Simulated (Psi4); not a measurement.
# HF/6-31G(d) (spherical functions) run of C5H10O (tetrahydropyran), part 2 of 2

Psi4 1.11. Earlier steps stand in the parts before.

## Step 3: The triplet, same level

run.py reads:

```python
import psi4

psi4.set_memory(2200000000)
psi4.set_num_threads(1)
psi4.set_output_file('c5h10o.out', False)

molecule = psi4.geometry("""
0 3
C     -0.25679488     1.84730177     1.42844398
C     -2.47121375     0.76063366    -0.05330917
C     -1.96104439    -1.98166130    -0.72006124
O      0.32019519    -2.27173426    -2.06401557
C      2.41616603    -1.42169766    -0.65732234
C      2.20071835     1.35829734     0.01364382
H     -0.16646597     0.93288220     3.28742426
H     -0.52016601     3.86743790     1.77280877
H     -4.22958501     0.89680733     1.02670710
H     -2.73906353     1.83288316    -1.80355461
H     -1.89582994    -3.12658967     1.02092454
H     -3.44672817    -2.75181918    -1.92748285
H      2.59213733    -2.55245308     1.08525082
H      4.08129820    -1.78877696    -1.81957949
H      3.83703220     1.92873007     1.14232055
H      2.23932546     2.46975866    -1.73221745
units au
symmetry c1
no_reorient
no_com
""")

options = {'basis': '6-31G*', 'reference': 'uhf', 'puream': True, 'e_convergence': 1e-09, 'd_convergence': 1e-08, 'scf_type': 'pk', 'maxiter': 100}
psi4.set_options(options)

result = psi4.gradient('hf', molecule=molecule)
print('gradient / Eh bohr^-1')
print(result.np.round(6))
for k, v in sorted(psi4.core.scalar_variables().items()):
    print(f'{k:45s} {v:18.10f}')
```

Run with:

```sh
python run.py
```

c5h10o.out:

```text
Psi4 1.11 release

gradient() will perform analytic gradient computation.

   => Loading Basis Set <=

    Name: 6-31G*
    Role: ORBITAL
    Keyword: BASIS

         ---------------------------------------------------------
                                   SCF
                              UHF Reference
                        1 Threads,   2098 MiB Core
         ---------------------------------------------------------

  ==> Geometry <==

    Molecular point group: c1
    Full point group: C1

    Geometry (in Bohr), charge = 0, multiplicity = 3:

       Center              X                  Y                   Z               Mass
    ------------   -----------------  -----------------  -----------------  -----------------
         C           -0.256794880000     1.847301770000     1.428443980000    12.000000000000
         C           -2.471213750000     0.760633660000    -0.053309170000    12.000000000000
         C           -1.961044390000    -1.981661300000    -0.720061240000    12.000000000000
         O            0.320195190000    -2.271734260000    -2.064015570000    15.994914619570
         C            2.416166030000    -1.421697660000    -0.657322340000    12.000000000000
         C            2.200718350000     1.358297340000     0.013643820000    12.000000000000
         H           -0.166465970000     0.932882200000     3.287424260000     1.007825032230
         H           -0.520166010000     3.867437900000     1.772808770000     1.007825032230
         H           -4.229585010000     0.896807330000     1.026707100000     1.007825032230
         H           -2.739063530000     1.832883160000    -1.803554610000     1.007825032230
         H           -1.895829940000    -3.126589670000     1.020924540000     1.007825032230
         H           -3.446728170000    -2.751819180000    -1.927482850000     1.007825032230
         H            2.592137330000    -2.552453080000     1.085250820000     1.007825032230
         H            4.081298200000    -1.788776960000    -1.819579490000     1.007825032230
         H            3.837032200000     1.928730070000     1.142320550000     1.007825032230
         H            2.239325460000     2.469758660000    -1.732217450000     1.007825032230

  Running in c1 symmetry.

  Rotational constants: A =      0.15719  B =      0.14436  C =      0.08542 [cm^-1]
  Rotational constants: A =   4712.34611  B =   4327.91237  C =   2560.76134 [MHz]
  Nuclear repulsion =  261.391276188808831

  Charge       = 0
  Multiplicity = 3
  Electrons    = 48
  Nalpha       = 25
  Nbeta        = 23

  ==> Algorithm <==

  SCF Algorithm Type is PK.
  DIIS enabled.
  MOM disabled.
  Fractional occupation disabled.
  Guess Type is SAD.
  Energy threshold   = 1.00e-09
  Density threshold  = 1.00e-08
  Integral threshold = 1.00e-12

  ==> Primary Basis <==

  Basis Set: 6-31G*
    Blend: 6-31G*
    Number of shells: 56
    Number of basis functions: 104
    Number of Cartesian functions: 110
    Spherical Harmonics?: true
    Max angular momentum: 2

  ==> Integral Setup <==

  Using in-core PK algorithm.
   Calculation information:
      Number of atoms:                  16
      Number of AO shells:              56
      Number of primitives:            130
      Number of atomic orbitals:       110
      Number of basis functions:       104

      Integral cutoff                 1.00e-12
      Number of threads:                 1

  Performing in-core PK
  Using 29817060 doubles for integral storage.
  We computed 1223943 shell quartets total.
  Whereas there are 1274406 unique shell quartets.

  ==> DiskJK: Disk-Based J/K Matrices <==

    J tasked:                  Yes
    K tasked:                  Yes
    wK tasked:                  No
    Memory [MiB]:             1573
    Schwarz Cutoff:          1E-12

  Minimum eigenvalue in the overlap matrix is 4.5576279388E-03.
  Reciprocal condition number of the overlap matrix is 7.7088688807E-04.
    Using symmetric orthogonalization.

  ==> Pre-Iterations <==

  SCF Guess: Superposition of Atomic Densities via on-the-fly atomic UHF (no occupation information).

   -------------------------
    Irrep   Nso     Nmo
   -------------------------
     A        104     104
   -------------------------
    Total     104     104
   -------------------------

  ==> Iterations <==

                        Total Energy        Delta E     RMS |[F,P]|

   @UHF iter SAD:  -269.42824811260994   -2.69428e+02   0.00000e+00
   @UHF iter   1:  -269.50941242802111   -8.11643e-02   3.83735e-03 DIIS/ADIIS
   @UHF iter   2:  -269.63091076373468   -1.21498e-01   2.06998e-03 DIIS/ADIIS
   @UHF iter   3:  -269.66155276651375   -3.06420e-02   7.77748e-04 DIIS/ADIIS
   @UHF iter   4:  -269.67712294907284   -1.55702e-02   5.06556e-04 DIIS/ADIIS
   @UHF iter   5:  -269.68362688427862   -6.50394e-03   2.57041e-04 DIIS/ADIIS
   @UHF iter   6:  -269.68597751864411   -2.35063e-03   1.04079e-04 DIIS/ADIIS
   @UHF iter   7:  -269.68634203908135   -3.64520e-04   4.91150e-05 DIIS
   @UHF iter   8:  -269.68646776880581   -1.25730e-04   3.40355e-05 DIIS
   @UHF iter   9:  -269.68655387463826   -8.61058e-05   2.60076e-05 DIIS
   @UHF iter  10:  -269.68661541438456   -6.15397e-05   1.90163e-05 DIIS
   @UHF iter  11:  -269.68666113928850   -4.57249e-05   1.21792e-05 DIIS
   @UHF iter  12:  -269.68668196644234   -2.08272e-05   8.66628e-06 DIIS
   @UHF iter  13:  -269.68669171240379   -9.74596e-06   6.20325e-06 DIIS
   @UHF iter  14:  -269.68669775010233   -6.03770e-06   4.73490e-06 DIIS
   @UHF iter  15:  -269.68670183241176   -4.08231e-06   3.57937e-06 DIIS
   @UHF iter  16:  -269.68670428602968   -2.45362e-06   2.27290e-06 DIIS
   @UHF iter  17:  -269.68670489529109   -6.09261e-07   1.75603e-06 DIIS
   @UHF iter  18:  -269.68670532539858   -4.30107e-07   1.20451e-06 DIIS
   @UHF iter  19:  -269.68670552900915   -2.03611e-07   8.00181e-07 DIIS
   @UHF iter  20:  -269.68670563100756   -1.01998e-07   4.09839e-07 DIIS
   @UHF iter  21:  -269.68670564545761   -1.44501e-08   2.28799e-07 DIIS
   @UHF iter  22:  -269.68670565000565   -4.54804e-09   9.11945e-08 DIIS
   @UHF iter  23:  -269.68670565042265   -4.17003e-10   3.74957e-08 DIIS
   @UHF iter  24:  -269.68670565045306   -3.04112e-11   1.82873e-08 DIIS
   @UHF iter  25:  -269.68670565046773   -1.46656e-11   8.86931e-09 DIIS
  Energy and wave function converged.

  ==> Post-Iterations <==

   @Spin Contamination Metric:   1.362192910E-02
   @S^2 Expected:                2.000000000E+00
   @S^2 Observed:                2.013621929E+00
   @S   Expected:                1.000000000E+00
   @S   Observed:                1.000000000E+00

    Orbital Energies [Eh]
    ---------------------

    Alpha Occupied:

       1A    -20.726470     2A    -11.256428     3A    -11.256407
       4A    -11.225348     5A    -11.225345     6A    -11.213183
       7A     -1.554430     8A     -1.092137     9A     -1.051918
      10A     -0.901637    11A     -0.889891    12A     -0.821581
      13A     -0.763637    14A     -0.715701    15A     -0.699684
      16A     -0.620450    17A     -0.600183    18A     -0.588034
      19A     -0.542728    20A     -0.532277    21A     -0.499582
      22A     -0.465777    23A     -0.460463    24A     -0.454526
      25A     -0.012798

    Alpha Virtual:

      26A      0.237763    27A      0.255158    28A      0.268723
      29A      0.283556    30A      0.314279    31A      0.317872
      32A      0.319210    33A      0.320950    34A      0.337682
      35A      0.346162    36A      0.387104    37A      0.405844
      38A      0.410105    39A      0.434923    40A      0.466313
      41A      0.716337    42A      0.720123    43A      0.736516
      44A      0.747971    45A      0.755376    46A      0.775914
      47A      0.780346    48A      0.900602    49A      0.905094
      50A      0.920994    51A      0.945220    52A      1.005319
      53A      1.052196    54A      1.091875    55A      1.098581
      56A      1.114144    57A      1.116820    58A      1.140925
      59A      1.147003    60A      1.156209    61A      1.193851
      62A      1.202862    63A      1.222596    64A      1.237691
      65A      1.238776    66A      1.245748    67A      1.305842
      68A      1.363412    69A      1.549814    70A      1.553161
      71A      1.631152    72A      1.643522    73A      1.678524
      74A      1.766229    75A      1.854861    76A      1.864643
      77A      1.938771    78A      2.007343    79A      2.038181
      80A      2.097973    81A      2.202842    82A      2.231717
      83A      2.242966    84A      2.281676    85A      2.313580
      86A      2.341728    87A      2.356270    88A      2.429490
      89A      2.432089    90A      2.481494    91A      2.557621
      92A      2.627194    93A      2.703906    94A      2.707828
      95A      2.731887    96A      2.754658    97A      2.763753
      98A      2.805257    99A      2.982231   100A      3.027534
     101A      3.037256   102A      3.089454   103A      3.115748
     104A      3.246463

    Beta Occupied:

       1A    -20.670992     2A    -11.251712     3A    -11.251696
       4A    -11.224885     5A    -11.224878     6A    -11.212158
       7A     -1.390114     8A     -1.075484     9A     -1.028834
      10A     -0.876334    11A     -0.865908    12A     -0.766074
      13A     -0.693688    14A     -0.651273    15A     -0.612913
      16A     -0.597916    17A     -0.578441    18A     -0.547402
      19A     -0.529527    20A     -0.487163    21A     -0.468989
      22A     -0.456526    23A     -0.448119

    Beta Virtual:

      24A      0.038683    25A      0.240786    26A      0.264482
      27A      0.282082    28A      0.297109    29A      0.312387
      30A      0.320273    31A      0.327870    32A      0.329487
      33A      0.341089    34A      0.346463    35A      0.362427
      36A      0.413694    37A      0.419477    38A      0.444168
      39A      0.462221    40A      0.472296    41A      0.723550
      42A      0.730166    43A      0.756527    44A      0.762098
      45A      0.794935    46A      0.795295    47A      0.830324
      48A      0.908694    49A      0.922597    50A      0.936141
      51A      0.955911    52A      1.009944    53A      1.060231
      54A      1.108953    55A      1.119090    56A      1.126286
      57A      1.134500    58A      1.145442    59A      1.159192
      60A      1.160635    61A      1.208133    62A      1.220278
      63A      1.231239    64A      1.244880    65A      1.246007
      66A      1.269003    67A      1.331788    68A      1.472749
      69A      1.563013    70A      1.571120    71A      1.656085
      72A      1.660705    73A      1.685091    74A      1.800118
      75A      1.876167    76A      1.893318    77A      1.988263
      78A      2.012963    79A      2.052264    80A      2.107269
      81A      2.226856    82A      2.244265    83A      2.252527
      84A      2.290201    85A      2.326923    86A      2.349866
      87A      2.370988    88A      2.454903    89A      2.475383
      90A      2.494240    91A      2.570364    92A      2.635512
      93A      2.711478    94A      2.711511    95A      2.755840
      96A      2.764972    97A      2.772136    98A      2.845600
      99A      2.989849   100A      3.046745   101A      3.051546
     102A      3.115248   103A      3.119604   104A      3.272565

    Final Occupation by Irrep:
              A
    DOCC [    23 ]
    SOCC [     2 ]
    NA   [    25 ]
    NB   [    23 ]

  @UHF Final Energy:  -269.68670565046773

   => Energetics <=

    Nuclear Repulsion Energy =            261.3912761888088312
    One-Electron Energy =                -883.0743250376783635
    Two-Electron Energy =                 351.9963431984017461
    Total Energy =                       -269.6867056504677294

  UHF NO Occupations:
  HONO-2 :   23  A 1.9972456
  HONO-1 :   24  A 1.0000000
  HONO-0 :   25  A 1.0000000
  LUNO+0 :   26  A 0.0027544
  LUNO+1 :   27  A 0.0014369
  LUNO+2 :   28  A 0.0012314
  LUNO+3 :   29  A 0.0005684

Computation Completed

Properties will be evaluated at   0.000000,   0.000000,   0.000000 [a0]

Properties computed using the SCF density matrix

 Multipole Moments:

 ------------------------------------------------------------------------------------
     Multipole            Electronic (a.u.)      Nuclear  (a.u.)        Total (a.u.)
 ------------------------------------------------------------------------------------

 L = 1.  Multiply by 2.5417464519 to convert [e a0] to [Debye]
 Dipole X            :         -1.8947272            1.8805042           -0.0142229
 Dipole Y            :         13.1939284          -13.0877708            0.1061576
 Dipole Z            :         14.4338974          -14.3911526            0.0427448
 Magnitude           :                                                    0.1153206

 ------------------------------------------------------------------------------------

	total time  =          8 seconds =       0.13 minutes

         ------------------------------------------------------------
                                   SCF GRAD
         ------------------------------------------------------------

  ==> Geometry <==

    Molecular point group: c1
    Full point group: C1

    Geometry (in Bohr), charge = 0, multiplicity = 3:

       Center              X                  Y                   Z               Mass
    ------------   -----------------  -----------------  -----------------  -----------------
         C           -0.256794880000     1.847301770000     1.428443980000    12.000000000000
         C           -2.471213750000     0.760633660000    -0.053309170000    12.000000000000
         C           -1.961044390000    -1.981661300000    -0.720061240000    12.000000000000
         O            0.320195190000    -2.271734260000    -2.064015570000    15.994914619570
         C            2.416166030000    -1.421697660000    -0.657322340000    12.000000000000
         C            2.200718350000     1.358297340000     0.013643820000    12.000000000000
         H           -0.166465970000     0.932882200000     3.287424260000     1.007825032230
         H           -0.520166010000     3.867437900000     1.772808770000     1.007825032230
         H           -4.229585010000     0.896807330000     1.026707100000     1.007825032230
         H           -2.739063530000     1.832883160000    -1.803554610000     1.007825032230
         H           -1.895829940000    -3.126589670000     1.020924540000     1.007825032230
         H           -3.446728170000    -2.751819180000    -1.927482850000     1.007825032230
         H            2.592137330000    -2.552453080000     1.085250820000     1.007825032230
         H            4.081298200000    -1.788776960000    -1.819579490000     1.007825032230
         H            3.837032200000     1.928730070000     1.142320550000     1.007825032230
         H            2.239325460000     2.469758660000    -1.732217450000     1.007825032230

  Nuclear repulsion =  261.391276188808831

  ==> Basis Set <==

  Basis Set: 6-31G*
    Blend: 6-31G*
    Number of shells: 56
    Number of basis functions: 104
    Number of Cartesian functions: 110
    Spherical Harmonics?: true
    Max angular momentum: 2

  ==> DirectJKGrad: Integral-Direct SCF Gradients <==

    Gradient:                    1
    J tasked:                  Yes
    K tasked:                  Yes
    wK tasked:                  No
    Integrals threads:           1
    Schwarz Cutoff:          1E-12

  -Total Gradient:
     Atom            X                  Y                   Z
    ------   -----------------  -----------------  -----------------
       1        0.001415597854    -0.009705671014    -0.012254097327
       2       -0.006564941831    -0.001766169179     0.008840047801
       3        0.143181103814     0.007996298027    -0.048768848173
       4       -0.006844924956     0.044943599981     0.076723350539
       5       -0.139154074699    -0.028123941259    -0.052817880621
       6        0.006550159127    -0.000090617722     0.009028249586
       7        0.000351163253    -0.003574562868     0.007351265896
       8        0.000076543393    -0.000423799768    -0.001578448175
       9       -0.000887582158    -0.001526694757    -0.000646236753
      10        0.000784016035     0.000391075982    -0.006259398272
      11       -0.016957761329    -0.004381588007     0.011905199870
      12       -0.011457472104    -0.002823089162     0.001324639278
      13        0.017171835739    -0.000014970679     0.012393742817
      14        0.011756845766     0.000147844816     0.001658541742
      15        0.001259688288    -0.001253494725    -0.000616204906
      16       -0.000680196193     0.000205780332    -0.006283923303

	total time  =         12 seconds =       0.20 minutes
```

The script printed:

```text
gradient / Eh bohr^-1
[[ 1.41600e-03 -9.70600e-03 -1.22540e-02]
 [-6.56500e-03 -1.76600e-03  8.84000e-03]
 [ 1.43181e-01  7.99600e-03 -4.87690e-02]
 [-6.84500e-03  4.49440e-02  7.67230e-02]
 [-1.39154e-01 -2.81240e-02 -5.28180e-02]
 [ 6.55000e-03 -9.10000e-05  9.02800e-03]
 [ 3.51000e-04 -3.57500e-03  7.35100e-03]
 [ 7.70000e-05 -4.24000e-04 -1.57800e-03]
 [-8.88000e-04 -1.52700e-03 -6.46000e-04]
 [ 7.84000e-04  3.91000e-04 -6.25900e-03]
 [-1.69580e-02 -4.38200e-03  1.19050e-02]
 [-1.14570e-02 -2.82300e-03  1.32500e-03]
 [ 1.71720e-02 -1.50000e-05  1.23940e-02]
 [ 1.17570e-02  1.48000e-04  1.65900e-03]
 [ 1.26000e-03 -1.25300e-03 -6.16000e-04]
 [-6.80000e-04  2.06000e-04 -6.28400e-03]]
CURRENT ENERGY                                   -269.6867056505
CURRENT REFERENCE ENERGY                         -269.6867056505
DD SOLVATION ENERGY                                 0.0000000000
HF KINETIC ENERGY                                 270.5185254862
HF POTENTIAL ENERGY                              -540.2052311367
HF TOTAL ENERGY                                  -269.6867056505
HF VIRIAL RATIO                                     1.9969250910
NUCLEAR REPULSION ENERGY                          261.3912761888
ONE-ELECTRON ENERGY                              -883.0743250377
PCM POLARIZATION ENERGY                             0.0000000000
PE ENERGY                                           0.0000000000
SCF ITERATION ENERGY                             -269.6867056505
SCF ITERATIONS                                     25.0000000000
SCF TOTAL ENERGY                                 -269.6867056505
TWO-ELECTRON ENERGY                               351.9963431984
```

Run time: 22 s. Hardware: 1 thread of Intel Xeon Platinum 8259CL at 2.50GHz (Skylake/Cascade Lake), shared host; peak memory 0.41 GiB.

## Step 4: What came out

The summary covers parts 1 to 2.

At HF/6-31G* (spherical functions):

| quantity | value |
| --- | --- |
| singlet: total energy | -270.01556 Eh |
| singlet: dipole moment | 1.63 D |
| singlet: HOMO energy | -10.86 eV |
| singlet: LUMO energy | 6.26 eV |
| singlet: HOMO–LUMO gap | 17.12 eV |
| singlet: largest force on an atom | 0.682 eV/Å |
| triplet: total energy | -269.68671 Eh |
| triplet: dipole moment | 0.29 D |
| triplet: HOMO energy (highest over α and β) | -0.35 eV |
| triplet: LUMO energy (lowest over α and β) | 1.05 eV |
| triplet: ⟨S²⟩ | 2.014 |
| triplet: largest force on an atom | 7.789 eV/Å |
| vertical energy of the triplet above the singlet | 8.948 eV |

**Reading.** At this shape the triplet lies 8.95 eV (206 kcal/mol) above the singlet. The largest force (singlet) is 0.68 eV/Å: the shape isn't a stationary point for this species at this level. Mulliken charges (singlet) run from -0.66 on O4 to +0.18 on H12; they depend strongly on the basis.
